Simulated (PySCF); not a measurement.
# SiHF (SMILES F[SiH]) at CCSDT/STO-6G

Aim: the energy change on altering one bond length of SiHF at CCSDT/STO-6G, from 2 runs. The job is set up through a Python script.

Program for the calculation: PySCF 2.14.0.

9 further runs of the same task are left out: 9 set aside as unsound or not needed.

## Step 1: The structure to begin with

The species is SiHF (3 atoms), meant as a singlet with charge 0. As SMILES, `F[SiH]`. The coordinates come from a PBE0-D4/def2-TZVP relaxation.

Bond lengths: F1–Si2 1.612 Å, Si2–H3 1.541 Å. Angles: F1–Si2–H3 96.3°.

## Step 2: A single-point energy at CCSDT/STO-6G

job.py

```python
from pyscf import gto, scf, cc

mol = gto.Mole()
mol.atom = '''
F     -2.060179     0.046109    -1.138182
Si     0.353001     1.189394     0.328434
H      1.686392    -1.357957     0.784803
'''
mol.max_memory = 1860
mol.spin = 0
mol.unit = 'bohr'
mol.basis = 'sto-6g'
mol.verbose = 3
mol.build()

myscf = scf.RHF(mol)
myscf.conv_tol = 1e-10
myscf.kernel()
if not myscf.converged:
    myscf = myscf.newton().run(myscf.mo_coeff, myscf.mo_occ)

mycc = cc.CCSDT(myscf, frozen=6)
mycc.kernel()
e_tot = mycc.e_tot
print('E(%s) = %.9f' % ('CCSDT', e_tot))
```

Launch:

```console
$ OMP_NUM_THREADS=1 python job.py
```

Standard output:

```text
converged SCF energy = -387.38034488892
_make_eris_incore_RCCSDT

WARN: A large `blksize` is being used, which may cause large memory consumption
      for storing contraction intermediates. If memory is sufficient, consider using
      `pyscf.cc.rccsdt_highm.RCCSDT` instead.

WARN: A large `blksize_oovv` is being used, which may cause large memory consumption
      for storing contraction intermediates. If memory is sufficient, consider using
      `pyscf.cc.rccsdt_highm.RCCSDT` instead.

WARN: A large `blksize_oooo` is being used, which may cause large memory consumption
      for storing contraction intermediates. If memory is sufficient, consider using
      `pyscf.cc.rccsdt_highm.RCCSDT` instead.

RCCSDT converged
E(RCCSDT) = -387.4543406475157   E_corr = -0.07399575859607822
E_corr(same-spin) = -0.0100003170987148
E_corr(oppo-spin) = -0.0639954414973634
E(CCSDT) = -387.454340648
```

Wall time 1.4 s (1 thread of Arm Neoverse N1, shared host); peak memory 0.1 GiB.

## Step 3: The distorted shape

input.xyz

```xyz
3
FHSi
F     -1.442988     0.698377    -0.723046
Si    -0.165988     1.303377     0.053054
H      0.892400    -0.718600     0.415300
```

input.py

```python
from pyscf import gto, scf, cc

mol = gto.Mole()
mol.atom = 'input.xyz'
mol.max_memory = 1860
mol.basis = 'sto-6g'
mol.verbose = 3
mol.spin = 0
mol.build()

mf = scf.RHF(mol)
mf.conv_tol = 1e-10
mf.kernel()
if not mf.converged:
    mf = mf.newton().run(mf.mo_coeff, mf.mo_occ)

mycc = cc.CCSDT(mf, frozen=6)
mycc.kernel()
e_final = mycc.e_tot
print('Final energy', e_final)
```

Launch:

```console
$ OMP_NUM_THREADS=1 python input.py
```

Standard output:

```text
converged SCF energy = -387.243494032196
_make_eris_incore_RCCSDT

WARN: A large `blksize` is being used, which may cause large memory consumption
      for storing contraction intermediates. If memory is sufficient, consider using
      `pyscf.cc.rccsdt_highm.RCCSDT` instead.

WARN: A large `blksize_oovv` is being used, which may cause large memory consumption
      for storing contraction intermediates. If memory is sufficient, consider using
      `pyscf.cc.rccsdt_highm.RCCSDT` instead.

WARN: A large `blksize_oooo` is being used, which may cause large memory consumption
      for storing contraction intermediates. If memory is sufficient, consider using
      `pyscf.cc.rccsdt_highm.RCCSDT` instead.

RCCSDT converged
E(RCCSDT) = -387.362420295379   E_corr = -0.1189262631827777
E_corr(same-spin) = -0.0118620654742783
E_corr(oppo-spin) = -0.107064197708499
Final energy -387.362420295379
```

It took 1.5 s on 1 thread of Arm Neoverse N1, shared host; peak memory 0.1 GiB.

## Step 4: Results

At CCSDT/STO-6G, 6 core orbitals frozen:

| quantity | value |
| --- | --- |
| first shape: total energy | -387.45434 Eh |
| first shape: dipole moment (Hartree–Fock density) | 0.81 D |
| first shape: HOMO energy (Hartree–Fock orbitals) | -6.35 eV |
| first shape: LUMO energy (Hartree–Fock orbitals) | 6.29 eV |
| first shape: HOMO–LUMO gap (Hartree–Fock orbitals) | 12.64 eV |
| first shape: correlation energy (6 core orbitals frozen) | -74.0 mEh |
| first shape: T1 diagnostic | 0.023 |
| distorted shape: total energy | -387.36242 Eh |
| distorted shape: dipole moment (Hartree–Fock density) | 2.60 D |
| distorted shape: HOMO energy (Hartree–Fock orbitals) | -4.83 eV |
| distorted shape: LUMO energy (Hartree–Fock orbitals) | 5.52 eV |
| distorted shape: HOMO–LUMO gap (Hartree–Fock orbitals) | 10.35 eV |
| distorted shape: correlation energy (6 core orbitals frozen) | -118.9 mEh |
| distorted shape: T1 diagnostic | 0.031 |
| energy change with the Si2–H3 bond stretched from 1.541 to 2.311 Å | 2.501 eV |

In words: With the Si2–H3 bond stretched from 1.541 to 2.311 Å the energy rises by 2.50 eV (241 kJ/mol). The first shape isn't relaxed at this level, so the change isn't measured from a minimum. The minimal basis adds a large error of its own. The T1 diagnostic (first shape) of 0.023 is above the customary mark for such species, so a single reference may not serve. Mulliken charges (first shape) of the mean-field density run from -0.35 on F1 to +0.61 on Si2. The T1 diagnostic (distorted shape) of 0.031 is above the customary mark for such species, so a single reference may not serve. Mulliken charges (distorted shape) of the mean-field density run from -0.33 on F1 to +0.66 on Si2; they depend strongly on the basis.
